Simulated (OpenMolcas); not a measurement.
**BH2 (boron dihydride): a chain of runs**

We compute a series of 9 runs (ROHF/6-31G**, CASSCF(5,6)/6-31G**, CASPT2(5,6)/6-31G**, CASPT2[IPEA 0](5,6)/6-31G**, SC-NEVPT2(5,6)/6-31G**, PC-NEVPT2(5,6)/6-31G**, MC-PDFT[tPBE](5,6)/6-31G**, MRCI(5,6)/6-31G**, and more) of BH2 (boron dihydride). 

The results are computed with OpenMolcas 26.06.

## (1) The structure to begin with

BH2: 3 atoms, total charge 0, spin state doublet. As SMILES, `[BH2]`. The B1–H3 distance was set to 2.898 Å, away from the relaxed value. At this shape a bond of the SMILES string is far longer than usual.

Bond lengths: B1–H2 1.159 Å.

## (2) The energy at ROHF/6-31G(d,p) (spherical functions) (run 1)

step1.inp

```
* BH2 Hartree-Fock
>>> EXPORT MOLCAS_PRINT=2

&gateway
  baslib=$CurrDir
  coord
  3
  bohr
  B      2.78058081     1.53650797     1.71221281
  H      2.81304631     3.71262208     1.96229917
  H     -1.02585672    -1.54785577    -0.73629399
  basis=6-31Gss
  group=NoSym

&seward

&scf
  uhf
  spin=2
  prorbitals=1 1

&rasscf
  fileorb=$Project.UnaOrb
  spin=2
  nactel=1 0 0
  inactive=3
  ras2=1
  outorbitals=Canonical
  orblisting=Nothing
```

The basis set 6-31G** is read from a file made from the Basis Set Exchange's data (not shown).

Launch:

```console
$ export MOLCAS_MEM=1860
$ pymolcas step1.inp > step1.log
```

Log:

```text
--- Start Module: gateway ---
[...]
--- Stop Module: gateway /rc=_RC_ALL_IS_WELL_ ---
[...]
      Basis functions           24
[...]
--- Start Module: scf ---
[...]
       Convergence after  19 Iterations
[...]
::    Total SCF energy                                -25.6249269686
[...]
      Total spin, S                                     0.7201873076
[...]
--- Stop Module: scf /rc=_RC_ALL_IS_WELL_ ---
--- Start Module: rasscf ---
[...]
      Number of active orbitals                  1
[...]
      Spin quantum number                      0.5
[...]
      Active orbitals                            1
[...]
      Number of CSFs                             1
[...]
      Number of root(s) required                 1
[...]
      Convergence after 10 iterations
[...]
      printout of CI-coefficients larger than  0.05 for root  1
      energy=     -25.614338
      conf/sym  1     Coeff  Weight
             1  u   1.00000 1.00000
      Natural orbitals and occupation numbers for root  1
      sym 1:   1.000000
      ************************************************************************************************************************
      *                                                    Final results                                                     *
[...]
::    RASSCF root number  1 Total energy:    -25.61433816
[...]
      Total electronic charge=    7.000000
      Total            charge=   -0.000000
[...]
      Dipole Moment (debye):
      Origin of the operator (angstrom)=    1.3169    0.7759    0.8160
                   X=  6.8486E-02               Y=  1.7010E+00               Z=  2.1949E-01           Total=  1.7165E+00
      Quadrupole Moment (debye*angstrom):
[...]
--- Stop Module: rasscf /rc=_RC_ALL_IS_WELL_ ---
[...]
```

It took 2.5 s on 1 thread of Arm Neoverse V1, shared host; peak memory 0.37 GiB.

## (3) The energy at CASSCF(5,6)/6-31G(d,p) (spherical functions) (run 2)

step2.input

```
&GATEWAY
BASLIB=$CurrDir
COORD
3
bohr
B      2.78058081     1.53650797     1.71221281
H      2.81304631     3.71262208     1.96229917
H     -1.02585672    -1.54785577    -0.73629399
BASIS=6-31Gss
GROUP=NoSym
&SEWARD
&RASSCF
FILEORB=$CurrDir/step1.RasOrb
SPIN=2
NACTEL=5 0 0
INACTIVE=1
RAS2=6
ORBLISTING=Nothing
ORBAPPEAR=Compact
```

The basis set 6-31G** is read from a file made from the Basis Set Exchange's data (not shown).

Launch:

```console
$ export MOLCAS_MEM=1860
$ pymolcas step2.input > step2.log
```

Log:

```text
--- Start Module: gateway ---
[...]
--- Stop Module: gateway /rc=_RC_ALL_IS_WELL_ ---
--- Start Module: seward ---
[...]
      Basis functions           24
--- Stop Module: seward /rc=_RC_ALL_IS_WELL_ ---
--- Start Module: rasscf ---
[...]
      Number of active orbitals                  6
[...]
      Spin quantum number                      0.5
[...]
      Active orbitals                            6
[...]
      Number of CSFs                           210
[...]
      Number of root(s) required                 1
[...]
      Convergence after 11 iterations
[...]
      printout of CI-coefficients larger than  0.05 for root  1
      energy=     -25.666595
      conf/sym  111111     Coeff  Weight
             1  22u000  -0.95562 0.91322
             8  2ud0u0  -0.06548 0.00429
            49  20u200  -0.18712 0.03501
            52  20u020  -0.18519 0.03429
            75  02u002  -0.07817 0.00611
      Natural orbitals and occupation numbers for root  1
      sym 1:   1.984686   1.849037   0.999057   0.073581   0.078520   0.015120
      ************************************************************************************************************************
      *                                                    Final results                                                     *
[...]
::    RASSCF root number  1 Total energy:    -25.66659519
[...]
      Total electronic charge=    7.000000
      Total            charge=   -0.000000
[...]
      Dipole Moment (debye):
      Origin of the operator (angstrom)=    1.3169    0.7759    0.8160
                   X=  6.8928E-02               Y=  1.2251E+00               Z=  1.6900E-01           Total=  1.2386E+00
      Quadrupole Moment (debye*angstrom):
[...]
--- Stop Module: rasscf /rc=_RC_ALL_IS_WELL_ ---
[...]
```

It took 2 s on 1 thread of Arm Neoverse V1, shared host; peak memory 0.37 GiB.

Runs 3 to 8 aren't shown in full; the table further down has their settings and results.

## (4) The energy at MRACPF(5,6)/6-31G(d,p) (spherical functions) (run 9)

step9.inp

```
&GATEWAY
  BasLib = $CurrDir
  Coord
  3
  bohr
  B      2.78058081     1.53650797     1.71221281
  H      2.81304631     3.71262208     1.96229917
  H     -1.02585672    -1.54785577    -0.73629399
  Basis = 6-31Gss
  Group = NoSym

&SEWARD

&RASSCF
  FileOrb = $CurrDir/step2.RasOrb
  Spin = 2
  Nactel = 5 0 0
  Inactive = 1
  Ras2 = 6
  OrbListing = Nothing
  OrbAppear = Compact

&MOTRA
  LumOrb
  Frozen = 1

&GUGA
  Electrons = 5
  Spin = 2
  Inactive = 0
  Active = 6
  CIAll = 1

&MRCI
  ACPF
```

The basis set 6-31G** is read from a file made from the Basis Set Exchange's data (not shown).

Launch:

```console
$ export MOLCAS_MEM=1860
$ pymolcas step9.inp > step9.log
```

Log:

```text
--- Start Module: gateway ---
[...]
      Basis functions           24
[...]
      Number of active orbitals                  6
[...]
      Spin quantum number                      0.5
[...]
      Active orbitals                            6
[...]
      Number of CSFs                           210
[...]
      Number of root(s) required                 1
[...]
      Convergence after  5 iterations
[...]
      printout of CI-coefficients larger than  0.05 for root  1
      energy=     -25.666595
      conf/sym  111111     Coeff  Weight
             1  22u000  -0.95563 0.91323
             8  2ud0u0  -0.06550 0.00429
            49  20u200  -0.18709 0.03500
            52  20u020  -0.18519 0.03429
            75  02u002  -0.07815 0.00611
      Natural orbitals and occupation numbers for root  1
      sym 1:   1.984692   1.849058   0.999058   0.073555   0.078524   0.015112
      ************************************************************************************************************************
      *                                                    Final results                                                     *
[...]
::    RASSCF root number  1 Total energy:    -25.66659519
[...]
      Dipole Moment (debye):
      Origin of the operator (angstrom)=    1.3169    0.7759    0.8160
                   X=  6.9045E-02               Y=  1.2253E+00               Z=  1.6908E-01           Total=  1.2388E+00
      Quadrupole Moment (debye*angstrom):
[...]
       USE THE DEFAULT ACPF G-VALUE GFAC=  0.40000000000000002
[...]
    MR ACPF CALCULATION.
[...]
            REFERENCE CI ENERGY:   -25.66659519
[...]
        ACPF CORRELATION ENERGY:    -0.03631551
                    ACPF ENERGY:   -25.70291071
[...]
      Total electronic charge=    7.000000
      Total            charge=    0.000000
[...]
  ACPF State   1     Total energy:    -25.70291071
[...]
```

Wall time 2.5 s (1 thread of Arm Neoverse V1, shared host); peak memory 0.37 GiB.

## (5) The series

| run | level | active rule | inactive | energy (Eh) | dipole moment (D) of the reference | wall time |
| --- | --- | --- | --- | --- | --- | --- |
| 1 | ROHF/6-31G** (spherical functions) | – | – | -25.614338 | 1.72 | 2.5 s |
| 2 | CASSCF(5,6)/6-31G** (spherical functions) | full valence | 1 | -25.666595 | 1.24 | 2 s |
| 3 | CASPT2(5,6)/6-31G** (spherical functions) | full valence | 1 | -25.694321 | 1.24 | 1.9 s |
| 4 | CASPT2[IPEA 0](5,6)/6-31G** (spherical functions) | full valence | 1 | -25.694816 | 1.24 | 1.9 s |
| 5 | SC-NEVPT2(5,6)/6-31G** (spherical functions) | full valence | 1 | -25.690918 | 1.24 | 2 s |
| 6 | PC-NEVPT2(5,6)/6-31G** (spherical functions) | full valence | 1 | -25.691180 | 1.24 | 2 s |
| 7 | MC-PDFT[tPBE](5,6)/6-31G** (spherical functions) | full valence | 1 | -25.731830 | 1.24 | 2.1 s |
| 8 | MRCI(5,6)/6-31G** (spherical functions) | full valence | 1 | -25.702527 | 1.24 | 2.5 s |
| 9 | MRACPF(5,6)/6-31G** (spherical functions) | full valence | 1 | -25.702911 | 1.24 | 2.5 s |

## (6) What came out

```
                                                  quantity         value
                  run 9, MRACPF(5,6)/6-31G**: total energy  -25.70291 Eh
run 9, MRACPF(5,6)/6-31G**: dipole moment (CASSCF density)        1.24 D
```

**Reading.** Below the ROHF energy at the same shape and in the same basis (6-31G**): CASSCF(5,6) -52.3 mEh; CASPT2(5,6) -80.0 mEh; CASPT2[IPEA 0](5,6) -80.5 mEh; SC-NEVPT2(5,6) -76.6 mEh; PC-NEVPT2(5,6) -76.8 mEh; MRCI(5,6) -88.2 mEh. Active-space methods hold only the correlation inside their space unless a perturbation or CI step follows. All runs together took 20 s, the longest 2.5 s.
